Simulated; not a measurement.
System: C₄H₆OSi (charge 0, singlet). SMILES: c1occ([SiH3])c1
Geometry: optimised at B3LYP-D3(BJ)/def2-TZVP.
Unstable Hartree-Fock reference: [SiH3]c1ccoc1.

Quantity: enthalpy of formation at 298 K (from the atomisation energy, B3LYP-D3(BJ)/def2-TZVP harmonic zero-point and thermal terms from the program, and the atoms' enthalpies of formation in the G2/97 table, which holds older values for B and Si; no spin-orbit terms, and no core term in the frozen-core levels), in kJ/mol. Valence correlation only, unless marked. UHF or UKS for open shells. No spin-orbit coupling. Non-relativistic unless marked X2C. The coupled-cluster limit lacks core correlation, which all-electron functionals hold. Basis-set limits of correlation are two-point, X^-3; Hartree-Fock from the larger set. [CCSD(T)-MP2]/basis is that difference in the basis named.

| level | program | enthalpy of formation at 298 K (kJ/mol) |
|---|---|---|
| HF/6-31G* | unnamed code | 1417.9 |
| PBE/def2-TZVPD | unnamed code | -131.9 |
| PBE-D3(BJ)/def2-TZVPD | unnamed code + dftd3 | -159.4 |
| BLYP-D3(BJ)/def2-TZVPD | unnamed code + dftd3 | -6.2 |
| BLYP-D4/def2-TZVPD | unnamed code + dftd4 | -10.2 |
| B97M-V/def2-TZVPD | unnamed code | -17.9 |
| PBE0-D3(BJ)/def2-TZVP | unnamed code + dftd3 | -53.3 |
| BHLYP-D4/def2-TZVPD | unnamed code + dftd4 | 161.1 |
| r2SCAN0/def2-TZVPD | unnamed code | 61.2 |
| HSE06-D3(BJ)/def2-TZVPD | unnamed code + dftd3 | -54.3 |
| CAM-B3LYP/def2-TZVPD | unnamed code | -0.9 |
| B2GP-PLYP-D3(BJ)/def2-TZVPD | unnamed code + dftd3 | 40.2 |
| B2PLYP-D3(BJ)/def2-TZVPD | unnamed code + dftd3 | 27.3 |
| MP2/aug-cc-pV(D+d)Z | unnamed code | 218.9 |
| SCS-MP2/cc-pV(D+d)Z | unnamed code | 330.6 |
| CCSD(T)/STO-3G | unnamed code | -155.6 |
| CCSD(T)/aug-cc-pV(D+d)Z | unnamed code | 356.8 |
| CCSD(T)/cc-pwCVTZ | unnamed code | 124.8 |
| X2C-CCSD(T)/cc-pVTZ-DK | unnamed code | 147.3 |
| RI-MP2/CBS(aug-cc-pV(T+d)Z,aug-cc-pV(Q+d)Z)+[CCSD(T)-MP2]/aug-cc-pV(T+d)Z | unnamed code | -3.9 |
| CCSD(T)/CBS(cc-pV(T+d)Z,cc-pV(Q+d)Z) | unnamed code | -0.9 |
